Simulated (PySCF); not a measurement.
Isomers of C2H7N, B3LYP-D3(BJ)/def2-TZVP minima; one conformer of each, the lowest of an xTB search, which can miss the lowest at this level.

A: CCN

B: CNC

Codes used: PySCF for 6-31G* rows. Each number belongs to the level named beside it.

Question: Rank these by electronic energy (lowest first), as B3LYP/6-31G* gives it.

Answer: A (0.0 kJ/mol), B (20.5 kJ/mol)
